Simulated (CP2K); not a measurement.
**[NO2]+ (SMILES O=[N+]=O) at 3 levels**

We compute a comparison of 3 runs (BLYP-D3(BJ)/DZVP-MOLOPT-SR-GTH, PBE/DZVP-MOLOPT-SR-GTH, PBE/TZV2P-MOLOPT-PBE-GTH) of [NO2]+. 

Program for the calculation: CP2K 2026.2.

1 further run of the same task is left out (it didn't finish).

## Step 1: The molecule

The species is [NO2]+ (3 atoms), meant as a singlet with charge +1. As SMILES, `O=[N+]=O`. The O1–N2 distance was set to 1.665 Å, away from the relaxed value.

Bond lengths: N2–O3 1.110 Å. A long bond or contact: O1–N2 1.665 Å.

## Step 2: A single-point energy at BLYP-D3(BJ)/DZVP-MOLOPT-SR-GTH (core potential) (run 1)

molecule.xyz reads:

```xyz
3

O     -0.859484     1.390565    -0.314377
N     -0.000010    -0.000010     0.000000
O      0.572990    -0.927010     0.209580
```

molecule.inp reads:

```
&force_eval
  method QS
  &dft
    basis_set_file_name BASIS_MOLOPT
    potential_file_name GTH_POTENTIALS
    charge 1
    &qs
      method GPW
      eps_default 1.0E-10
    &end qs
    &mgrid
      cutoff 400
      rel_cutoff 50
      ngrids 4
    &end mgrid
    &poisson
      periodic NONE
      poisson_solver MULTIPOLE
    &end poisson
    &scf
      scf_guess ATOMIC
      eps_scf 1.0E-06
      max_scf 40
      &ot
        minimizer CG
        preconditioner FULL_SINGLE_INVERSE
      &end ot
      &outer_scf
        eps_scf 1.0E-06
        max_scf 10
      &end outer_scf
    &end scf
    &xc
      &xc_functional BLYP
      &end xc_functional
      &vdw_potential
        potential_type PAIR_POTENTIAL
        &pair_potential
          type DFTD3(BJ)
          parameter_file_name dftd3.dat
          reference_functional BLYP
          r_cutoff 15
        &end pair_potential
      &end vdw_potential
    &end xc
    &print
      &moments
        periodic F
        reference COM
        max_moment 1
      &end moments
      &mo_cubes
        nlumo 3
        nhomo -1
        write_cube F
      &end mo_cubes
      &hirshfeld OFF
      &end hirshfeld
    &end print
  &end dft
  &subsys
    &cell
      abc 8.4 9.3 7.5
      periodic NONE
    &end cell
    &topology
      coord_file_name molecule.xyz
      coord_file_format XYZ
      &center_coordinates
      &end center_coordinates
    &end topology
    &kind O
      basis_set DZVP-MOLOPT-SR-GTH-q6
      potential GTH-BLYP-q6
    &end kind
    &kind N
      basis_set DZVP-MOLOPT-SR-GTH-q5
      potential GTH-BLYP-q5
    &end kind
  &end subsys
&end force_eval
&global
  project molecule
  run_type ENERGY
  print_level MEDIUM
&end global
```

The run is started by

```sh
OMP_NUM_THREADS=1 cp2k.psmp -i molecule.inp > molecule.out 2>&1
```

Standard output:

```text
CP2K| version string:                                       CP2K version 2026.2
[...]
 GLOBAL| Method name                                                        CP2K
[...]
 GLOBAL| Run type                                                         ENERGY
[...]
 DFT| Spin restricted Kohn-Sham (RKS) calculation                            RKS
 DFT| Multiplicity                                                             1
[...]
 DFT| Charge                                                                   1
[...]
 FUNCTIONAL| BECKE88:
 FUNCTIONAL| LYP:
[...]
 QS| Method:                                                                 GPW
[...]
 QS| Density cutoff [a.u.]:                                                200.0
[...]
 QS| Relative density cutoff [a.u.]:                                        25.0
[...]
                             - Atoms:                                          3
[...]
                             - Spherical basis functions:                     39
[...]
 Number of electrons:                                                         16
[...]
     1 OT CG       0.80E-01    0.6     0.34492541       -38.2233741631 -3.82E+01
[...]
     9 OT CG       0.75E-01    0.6     0.00000086       -41.3448426818 -2.19E-11
  *** SCF run converged in     9 steps ***
[...]
  Overlap energy of the core charge distribution:               0.00000027385596
  Self energy of the core charge distribution:               -108.37074097965930
  Core Hamiltonian energy:                                     29.41712875778159
  Hartree energy:                                              46.35256623669485
  Exchange-correlation energy:                                 -8.74199154455602
  Dispersion energy:                                           -0.00180542589405
  Total energy:                                               -41.34484268177697
[...]
                     Mulliken Population Analysis
 #  Atom  Element  Kind  Atomic population                           Net charge
       1     O        1          5.834215                              0.165785
       2     N        2          4.681452                              0.318548
       3     O        1          5.484333                              0.515667
 # Total charge                             16.000000                  1.000000
[...]
  Dipole moment [Debye]
    X=  0.6451625E+00 Y= -0.1039882E+01 Z=  0.2366250E+00  Total=      1.2464271
[...]
 HOMO - LUMO gap [eV] :    2.318456
 ENERGY| Total FORCE_EVAL ( QS ) energy [hartree]            -41.344842681776974
[...]
```

It took 44 s on 1 thread of Arm Neoverse V1, shared host; peak memory 0.58 GiB.

## Step 3: The energy at PBE/DZVP-MOLOPT-SR-GTH (core potential) (run 2)

molecule.xyz is that of step 2.

molecule.inp reads:

```
&GLOBAL
  PROJECT molecule
  RUN_TYPE ENERGY
  PRINT_LEVEL MEDIUM
&END
&FORCE_EVAL
  METHOD Quickstep
  &DFT
    BASIS_SET_FILE_NAME BASIS_MOLOPT
    POTENTIAL_FILE_NAME GTH_POTENTIALS
    CHARGE 1
    ! Quickstep
    &QS
      METHOD GPW
      EPS_DEFAULT 1.0E-10
    &END
    &MGRID
      CUTOFF 400
      REL_CUTOFF 50
      NGRIDS 4
    &END
    ! no periodic images
    &POISSON
      PERIODIC NONE
      POISSON_SOLVER MULTIPOLE
    &END
    &SCF
      SCF_GUESS ATOMIC
      EPS_SCF 1.0E-06
      MAX_SCF 150
      ADDED_MOS 5
      &DIAGONALIZATION
        ALGORITHM STANDARD
      &END
      &MIXING
        METHOD BROYDEN_MIXING
        ALPHA 0.2
        NBUFFER 4
      &END
    &END
    &XC
      &XC_FUNCTIONAL PBE
      &END
    &END
    &PRINT
      &MOMENTS
        PERIODIC F
        REFERENCE COM
        MAX_MOMENT 1
      &END
      &MO ON
        ENERGIES T
        OCCUPATION_NUMBERS T
        NDIGITS 6
        &EACH
          QS_SCF 0
        &END
        ADD_LAST NUMERIC
      &END
      &HIRSHFELD OFF
      &END
    &END
  &END
  &SUBSYS
    &CELL
      ABC 8.4 9.3 7.5
      PERIODIC NONE
    &END
    &TOPOLOGY
      COORD_FILE_NAME molecule.xyz
      COORD_FILE_FORMAT XYZ
      &CENTER_COORDINATES
      &END
    &END
    &KIND O
      BASIS_SET DZVP-MOLOPT-SR-GTH-q6
      POTENTIAL GTH-PBE-q6
    &END
    &KIND N
      BASIS_SET DZVP-MOLOPT-SR-GTH-q5
      POTENTIAL GTH-PBE-q5
    &END
  &END
&END
```

The run is started by

```sh
OMP_NUM_THREADS=1 cp2k.psmp molecule.inp > molecule.out
```

Standard output:

```text
CP2K| version string:                                       CP2K version 2026.2
[...]
 GLOBAL| Method name                                                        CP2K
[...]
 GLOBAL| Run type                                                         ENERGY
[...]
 DFT| Spin restricted Kohn-Sham (RKS) calculation                            RKS
 DFT| Multiplicity                                                             1
[...]
 DFT| Charge                                                                   1
[...]
 FUNCTIONAL| PBE:
 QS| Method:                                                                 GPW
[...]
 QS| Density cutoff [a.u.]:                                                200.0
[...]
 QS| Relative density cutoff [a.u.]:                                        25.0
[...]
                             - Atoms:                                          3
[...]
                             - Spherical basis functions:                     39
[...]
 Number of electrons:                                                         16
[...]
     1 NoMix/Diag. 0.20E+00    0.7     0.79351421       -40.9306344699 -4.09E+01
[...]
    29 Broy./Diag. 0.20E+00    0.8     0.00000090       -41.3688355163 -4.78E-06
  *** SCF run converged in    29 steps ***
[...]
  Overlap energy of the core charge distribution:               0.00000031016928
  Self energy of the core charge distribution:               -107.90303299774314
  Core Hamiltonian energy:                                     29.32111732018965
  Hartree energy:                                              45.98017204751241
  Exchange-correlation energy:                                 -8.76709219643591
  Total energy:                                               -41.36883551630770
[...]
                     Mulliken Population Analysis
 #  Atom  Element  Kind  Atomic population                           Net charge
       1     O        1          5.840855                              0.159145
       2     N        2          4.662493                              0.337507
       3     O        1          5.496652                              0.503348
 # Total charge                             16.000000                  1.000000
[...]
  Dipole moment [Debye]
    X=  0.6575048E+00 Y= -0.1059013E+01 Z=  0.2417284E+00  Total=      1.2697455
 ENERGY| Total FORCE_EVAL ( QS ) energy [hartree]            -41.368835516307698
[...]
```

It took 24 s on 1 thread of Arm Neoverse V1, shared host; peak memory 0.8 GiB.

## Step 4: A single-point energy at PBE/TZV2P-MOLOPT-PBE-GTH (core potential) (run 3)

molecule.xyz is that of step 3.

run.inp reads:

```
&GLOBAL
   PROJECT run
   RUN_TYPE ENERGY
   PRINT_LEVEL MEDIUM
&END GLOBAL

&FORCE_EVAL
   METHOD QUICKSTEP
   &DFT
      BASIS_SET_FILE_NAME BASIS_MOLOPT_UZH
      POTENTIAL_FILE_NAME POTENTIAL_UZH
      CHARGE 1
      MULTIPLICITY 1
      &QS
         METHOD GPW
         EPS_DEFAULT 1.0E-10
      &END QS
      &MGRID
         CUTOFF 400
         REL_CUTOFF 50
         NGRIDS 4
      &END MGRID
      ! no periodic images
      &POISSON
         PERIODIC NONE
         POISSON_SOLVER MULTIPOLE
      &END POISSON
      &SCF
         SCF_GUESS ATOMIC
         EPS_SCF 1.0E-06
         MAX_SCF 30
         &OT ON
            MINIMIZER DIIS
            PRECONDITIONER FULL_SINGLE_INVERSE
         &END OT
         &OUTER_SCF
            EPS_SCF 1.0E-06
            MAX_SCF 10
         &END OUTER_SCF
      &END SCF
      ! functional
      &XC
         &XC_FUNCTIONAL PBE
         &END XC_FUNCTIONAL
      &END XC
      ! extra output
      &PRINT
         &MOMENTS
            PERIODIC F
            REFERENCE COM
            MAX_MOMENT 1
         &END MOMENTS
         &MO_CUBES
            NLUMO 3
            NHOMO -1
            WRITE_CUBE F
         &END MO_CUBES
         &HIRSHFELD OFF
         &END HIRSHFELD
      &END PRINT
   &END DFT
   ! structure
   &SUBSYS
      ! vacuum box
      &CELL
         ABC [angstrom] 8.4 9.3 7.5
         PERIODIC NONE
      &END CELL
      &TOPOLOGY
         COORD_FILE_NAME molecule.xyz
         COORD_FILE_FORMAT XYZ
         &CENTER_COORDINATES
         &END CENTER_COORDINATES
      &END TOPOLOGY
      &KIND O
         BASIS_SET TZV2P-MOLOPT-PBE-GTH-q6
         POTENTIAL GTH-PBE-q6
      &END KIND
      &KIND N
         BASIS_SET TZV2P-MOLOPT-PBE-GTH-q5
         POTENTIAL GTH-PBE-q5
      &END KIND
   &END SUBSYS
&END FORCE_EVAL
```

The run is started by

```sh
OMP_NUM_THREADS=1 cp2k.psmp -i run.inp -o run.out
```

Standard output:

```text
CP2K| version string:                                       CP2K version 2026.2
[...]
 GLOBAL| Method name                                                        CP2K
[...]
 GLOBAL| Run type                                                         ENERGY
[...]
 DFT| Spin restricted Kohn-Sham (RKS) calculation                            RKS
 DFT| Multiplicity                                                             1
[...]
 DFT| Charge                                                                   1
[...]
 FUNCTIONAL| PBE:
 QS| Method:                                                                 GPW
[...]
 QS| Density cutoff [a.u.]:                                                200.0
[...]
 QS| Relative density cutoff [a.u.]:                                        25.0
[...]
                             - Atoms:                                          3
[...]
                             - Spherical basis functions:                     87
[...]
 Number of electrons:                                                         16
[...]
     1 OT DIIS     0.80E-01    0.8     0.22482600       -39.4080650033 -3.94E+01
[...]
    17 OT DIIS     0.80E-01    0.7     0.00000066       -41.3767585226 -1.93E-11
  *** SCF run converged in    17 steps ***
[...]
  Overlap energy of the core charge distribution:               0.00000030930125
  Self energy of the core charge distribution:               -107.93084652382552
  Core Hamiltonian energy:                                     29.40175705631500
  Hartree energy:                                              45.92802622868592
  Exchange-correlation energy:                                 -8.77569559303827
  Total energy:                                               -41.37675852256163
[...]
                     Mulliken Population Analysis
 #  Atom  Element  Kind  Atomic population                           Net charge
       1     O        1          5.922222                              0.077778
       2     N        2          4.044169                              0.955831
       3     O        1          6.033609                             -0.033609
 # Total charge                             16.000000                  1.000000
[...]
  Dipole moment [Debye]
    X=  0.6321325E+00 Y= -0.1014558E+01 Z=  0.2332221E+00  Total=      1.2179126
[...]
 HOMO - LUMO gap [eV] :    2.133858
 ENERGY| Total FORCE_EVAL ( QS ) energy [hartree]            -41.376758522561630
[...]
```

Run time: 36 s. Hardware: 1 thread of Arm Neoverse V1, shared host; peak memory 0.56 GiB.

## Step 5: Overview of the runs

```tsv
run	level	core potential	iteration cap	energy (Eh)	HOMO energy (eV)	LUMO energy (eV)	HOMO–LUMO gap (eV)	wall time
1	BLYP-D3(BJ)/DZVP-MOLOPT-SR-GTH (core potential)	GTH-BLYP	40	-41.344843	-17.12	-14.80	2.32	44 s
2	PBE/DZVP-MOLOPT-SR-GTH (core potential)	GTH-PBE	150	-41.368836	-17.18	-15.09	2.08	24 s
3	PBE/TZV2P-MOLOPT-PBE-GTH (core potential)	GTH-PBE	30	-41.376759	-17.10	-14.97	2.13	36 s
```

## Step 6: Summary of results

```
            quantity         value
 run 3: total energy  -41.37676 Eh
  run 3: HOMO energy     -17.10 eV
  run 3: LUMO energy     -14.97 eV
run 3: HOMO–LUMO gap       2.13 eV
```

In words: The HOMO–LUMO gap runs from 2.08 eV (PBE/DZVP-MOLOPT-SR-GTH) to 2.32 eV (BLYP-D3(BJ)/DZVP-MOLOPT-SR-GTH). Totals of different functionals can't be ranked against each other. All runs together took 1.7 min, the longest 44 s.
